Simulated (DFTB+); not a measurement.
# C2H2N2S (1,3,4-Thiadiazole): DFTB2-D4

Aim: the energy change on altering one bond length of C2H2N2S (1,3,4-Thiadiazole) at DFTB2-D4, from 2 runs. 

Program for the calculation: DFTB+ 25.1.

16 further runs of the same task are left out: 16 set aside as unsound or not needed.

## 1. The system as given

C2H2N2S: 7 atoms, total charge 0, spin state singlet. SMILES: `c1nncs1`. The shape is that of a PBE0-D4/def2-TZVP optimisation.

Bond lengths: C1–N2 1.295 Å, N2–N3 1.351 Å, N3–C4 1.295 Å, C1–S5 1.712 Å, C4–S5 1.712 Å, C1–H6 1.081 Å, C4–H7 1.081 Å. Angles: C1–N2–N3 112.6°, N2–C1–S5 114.2°, N2–N3–C4 112.6°, N3–C4–S5 114.2°, C1–S5–C4 86.4°, N2–C1–H6 123.1°, S5–C1–H6 122.6°, N3–C4–H7 123.1°, S5–C4–H7 122.6°.

## 2. Energy and gradient at DFTB2-D4

Input file start.gen:

```
7 C
C N S H
   1  1     -0.441870      0.687030      0.847880
   2  2     -1.253510     -0.118070      0.239750
   3  2     -0.637390     -0.855000     -0.710930
   4  1      0.627200     -0.591640     -0.801710
   5  3      1.175790      0.605040      0.293010
   6  4     -0.754010      1.354990      1.638180
   7  4      1.283780     -1.082350     -1.506180
```

Input file dftb_in.hsd:

```
# DFTB2 energy and gradient
Geometry = GenFormat {
  <<< "start.gen"
}
Hamiltonian = DFTB {
  SCC = Yes
  SlaterKosterFiles = Type2FileNames {
    Prefix = "slakos/"
    Separator = ""
    Suffix = ".spl"
    LowerCaseTypeName = Yes
  }
  MaxAngularMomentum {
    C = "p"
    N = "p"
    S = "d"
    H = "s"
  }
  SCCTolerance = 1e-08
  MaxSCCIterations = 300
  Filling = Fermi {
    Temperature [K] = 300
  }
  SpinPolarisation = Colinear {
    UnpairedElectrons = 0
  }
  SpinConstants {
    ShellResolvedSpin = No
    C = -0.023
    N = -0.026
    S = -0.016
    H = -0.072
  }
  Dispersion = DftD4 {
    s6 = 1.0
    s8 = 1.2916225
    s9 = 0.0
    a1 = 0.5965326
    a2 = 4.8778602
  }
}
Analysis {
  PrintForces = Yes
}
Options {
  WriteResultsTag = Yes
}
ParserOptions {
  ParserVersion = 14
}
```

On the command line:

```
$ dftb+ > dftb.out
```

Output:

```text
|  DFTB+ development version (commit: a23bfb2)

Reading input file 'dftb_in.hsd'
Parser version: 14

--------------------------------------------------------------------------------
Reading SK-files:
./slakos/cc.spl
./slakos/cn.spl
./slakos/cs.spl
./slakos/ch.spl
./slakos/nn.spl
./slakos/ns.spl
./slakos/nh.spl
./slakos/ss.spl
./slakos/sh.spl
./slakos/hh.spl
Done.

Processed input in HSD format written to 'dftb_pin.hsd'

Starting initialization...
--------------------------------------------------------------------------------
OpenMP threads:              1
Chosen random seed:          205308730
Current stacksize:           unlimited
Mode:                        Static calculation
Self consistent charges:     Yes
SCC-tolerance:                 0.100000E-07
Max. scc iterations:                    300
Shell resolved Hubbard:      No
Spin polarisation:           Yes
Nr. of up electrons:            13.000000
Nr. of down electrons:          13.000000
Periodic boundaries:         No
Electronic solver:           Relatively robust
Mixer:                       Broyden mixer
Mixing parameter:                  0.200000
Nr. of chrg. vec. in memory:            300
Max. SCC-cycles:                        300
Electronic temperature:              0.950045E-03 H      0.258520E-01 eV
Initial charges:             Set automatically (system chrg:   0.000E+00)
Included shells:             C:  s, p
                             N:  s, p
                             S:  s, p, d
                             H:  s
Using DFT-D4 dispersion corrections
Spin coupling constants:     C   1(s)-1(s):  -0.230000E-01
                             C   1(s)-2(p):  -0.230000E-01
                             C   2(p)-1(s):  -0.230000E-01
                             C   2(p)-2(p):  -0.230000E-01
                             N   1(s)-1(s):  -0.260000E-01
                             N   1(s)-2(p):  -0.260000E-01
                             N   2(p)-1(s):  -0.260000E-01
                             N   2(p)-2(p):  -0.260000E-01
                             S   1(s)-1(s):  -0.160000E-01
                             S   1(s)-2(p):  -0.160000E-01
                             S   1(s)-3(d):  -0.160000E-01
                             S   2(p)-1(s):  -0.160000E-01
                             S   2(p)-2(p):  -0.160000E-01
                             S   2(p)-3(d):  -0.160000E-01
                             S   3(d)-1(s):  -0.160000E-01
                             S   3(d)-2(p):  -0.160000E-01
                             S   3(d)-3(d):  -0.160000E-01
                             H   1(s)-1(s):  -0.720000E-01
Extra options:
                             Mulliken analysis
                             Force calculation
Force type                   original

--------------------------------------------------------------------------------

***  Geometry step: 0

 iSCC Total electronic   Diff electronic      SCC error
    1   -0.11811606E+02    0.00000000E+00    0.39986911E+00
    2   -0.11679828E+02   -0.11811606E+02    0.29464088E+00
    3   -0.11828630E+02    0.13177799E+00    0.78750571E-01
    4   -0.11835461E+02   -0.14880218E+00    0.23609053E-01
    5   -0.11835829E+02   -0.68314175E-02    0.67402882E-02
    6   -0.11835923E+02   -0.36757377E-03    0.35727180E-02
    7   -0.11835931E+02   -0.94469483E-04    0.87102123E-03
    8   -0.11835931E+02   -0.80984528E-05    0.73669237E-03
    9   -0.11835931E+02    0.29554701E-06    0.12731019E-03
   10   -0.11835932E+02   -0.42862757E-06    0.14202230E-05
   11   -0.11835932E+02   -0.14327552E-07    0.44571932E-06
   12   -0.11835932E+02   -0.13713475E-11    0.73161650E-08

Total Energy:                      -11.3366713885 H         -308.4865 eV
Extrapolated to 0K:                -11.3366713885 H         -308.4865 eV
Total Mermin free energy:          -11.3366713885 H         -308.4865 eV
Force related energy:              -11.3366713885 H         -308.4865 eV

--------------------------------------------------------------------------------
--------------------------------------------------------------------------------
SCC                                    +       0.01 ( 80.3%)       0.02 ( 87.5%)
--------------------------------------------------------------------------------
Missing                                +       0.00 ( 19.7%)       0.00 ( 12.5%)
Total                                  =       0.01 (100.0%)       0.02 (100.0%)
--------------------------------------------------------------------------------
```

detailed.out:

```text
Fermi distribution function

Calculation with static geometry

********************************************************************************
 iSCC Total electronic   Diff electronic      SCC error
   12   -0.11835932E+02   -0.13713475E-11    0.73161650E-08
********************************************************************************

 Total charge:     0.00000000

 Atomic gross charges (e)
 Atom           Charge
    1       0.05491216
    2      -0.11569575
    3      -0.11569897
    4       0.05491179
    5      -0.03340474
    6       0.07748752
    7       0.07748800

Nr. of electrons (up):     13.00000000
Atom populations (up)
 Atom       Population
    1       1.97254392
    2       2.55784788
    3       2.55784948
    4       1.97254411
    5       3.01670237
    6       0.46125624
    7       0.46125600

l-shell populations (up)
 Atom Sh.   l       Population
    1   1   0       0.60941090
    1   2   1       1.36313302
    2   1   0       0.74628476
    2   2   1       1.81156311
    3   1   0       0.74628714
    3   2   1       1.81156234
    4   1   0       0.60941126
    4   2   1       1.36313285
    5   1   0       0.88553649
    5   2   1       2.05010021
    5   3   2       0.08106567
    6   1   0       0.46125624
    7   1   0       0.46125600

Orbital populations (up)
 Atom Sh.   l   m       Population  Label
    1   1   0   0       0.60941090  s
    1   2   1  -1       0.47438900  p_y
    1   2   1   0       0.47436696  p_z
    1   2   1   1       0.41437706  p_x
    2   1   0   0       0.74628476  s
    2   2   1  -1       0.52277024  p_y
    2   2   1   0       0.52132743  p_z
    2   2   1   1       0.76746544  p_x
    3   1   0   0       0.74628714  s
    3   2   1  -1       0.64690932  p_y
    3   2   1   0       0.59887289  p_z
    3   2   1   1       0.56578013  p_x
    4   1   0   0       0.60941126  s
    4   2   1  -1       0.45567611  p_y
    4   2   1   0       0.46267414  p_z
    4   2   1   1       0.44478260  p_x
    5   1   0   0       0.88553649  s
    5   2   1  -1       0.71550188  p_y
    5   2   1   0       0.68301229  p_z
    5   2   1   1       0.65158604  p_x
    5   3   2  -2       0.01662170  d_xy
    5   3   2  -1       0.00439983  d_yz
    5   3   2   0       0.03688218  d_z2
    5   3   2   1       0.01278123  d_xz
    5   3   2   2       0.01038073  d_x2-y2
    6   1   0   0       0.46125624  s
    7   1   0   0       0.46125600  s

Nr. of electrons (down):     13.00000000
Atom populations (down)
 Atom       Population
    1       1.97254392
    2       2.55784788
    3       2.55784948
    4       1.97254411
    5       3.01670237
    6       0.46125624
    7       0.46125600

l-shell populations (down)
 Atom Sh.   l       Population
    1   1   0       0.60941090
    1   2   1       1.36313302
    2   1   0       0.74628476
    2   2   1       1.81156311
    3   1   0       0.74628714
    3   2   1       1.81156234
    4   1   0       0.60941126
    4   2   1       1.36313285
    5   1   0       0.88553649
    5   2   1       2.05010021
    5   3   2       0.08106567
    6   1   0       0.46125624
    7   1   0       0.46125600

Orbital populations (down)
 Atom Sh.   l   m       Population  Label
    1   1   0   0       0.60941090  s
    1   2   1  -1       0.47438900  p_y
    1   2   1   0       0.47436696  p_z
    1   2   1   1       0.41437706  p_x
    2   1   0   0       0.74628476  s
    2   2   1  -1       0.52277024  p_y
    2   2   1   0       0.52132743  p_z
    2   2   1   1       0.76746544  p_x
    3   1   0   0       0.74628714  s
    3   2   1  -1       0.64690932  p_y
    3   2   1   0       0.59887289  p_z
    3   2   1   1       0.56578013  p_x
    4   1   0   0       0.60941126  s
    4   2   1  -1       0.45567611  p_y
    4   2   1   0       0.46267414  p_z
    4   2   1   1       0.44478260  p_x
    5   1   0   0       0.88553649  s
    5   2   1  -1       0.71550188  p_y
    5   2   1   0       0.68301229  p_z
    5   2   1   1       0.65158604  p_x
    5   3   2  -2       0.01662170  d_xy
    5   3   2  -1       0.00439983  d_yz
    5   3   2   0       0.03688218  d_z2
    5   3   2   1       0.01278123  d_xz
    5   3   2   2       0.01038073  d_x2-y2
    6   1   0   0       0.46125624  s
    7   1   0   0       0.46125600  s

Spin  up
Fermi level:                        -0.1690899630 H           -4.6012 eV
Band energy:                        -5.7407256942 H         -156.2131 eV
TS:                                  0.0000000000 H            0.0000 eV
Band free energy (E-TS):            -5.7407256942 H         -156.2131 eV
Extrapolated E(0K):                 -5.7407256942 H         -156.2131 eV
Input / Output electrons (up):     13.0000000000     13.0000000000

Spin  down
Fermi level:                        -0.1690899630 H           -4.6012 eV
Band energy:                        -5.7407256942 H         -156.2131 eV
TS:                                  0.0000000000 H            0.0000 eV
Band free energy (E-TS):            -5.7407256942 H         -156.2131 eV
Extrapolated E(0K):                 -5.7407256942 H         -156.2131 eV
Input / Output electrons (down):     13.0000000000     13.0000000000

Energy H0:                         -11.8420635118 H         -322.2389 eV
Energy SCC:                          0.0061320078 H            0.1669 eV
Energy SPIN:                         0.0000000000 H            0.0000 eV
Total Electronic energy:           -11.8359315040 H         -322.0721 eV
Repulsive energy:                    0.5019416785 H           13.6585 eV
Dispersion energy:                  -0.0026815630 H           -0.0730 eV
Total energy:                      -11.3366713885 H         -308.4865 eV
Extrapolated to 0:                 -11.3366713885 H         -308.4865 eV
Total Mermin free energy:          -11.3366713885 H         -308.4865 eV
Force related energy:              -11.3366713885 H         -308.4865 eV

Non-constrained calculation

SCC converged

Total Forces
    1      0.010304072697      0.019336142960      0.017274331029
    2     -0.016682792975     -0.016135336855     -0.012067395463
    3     -0.025501164983     -0.005572150727      0.001551444057
    4      0.026703188089     -0.000295205741     -0.008045939445
    5      0.004877301775      0.002513407977      0.001213823596
    6     -0.004980373609      0.006211753830      0.007951678774
    7      0.005279769007     -0.006058611445     -0.007877942547

Maximal derivative component:        0.267032E-01 au

Dipole moment:    0.43600136    0.22437771    0.10864245 au
Dipole moment:    1.10820501    0.57031130    0.27614158 Debye
```

It took 0.1 s on 1 thread of AMD EPYC 9R45 (Zen 5), shared host.

(Continued in part 2 of 2.)
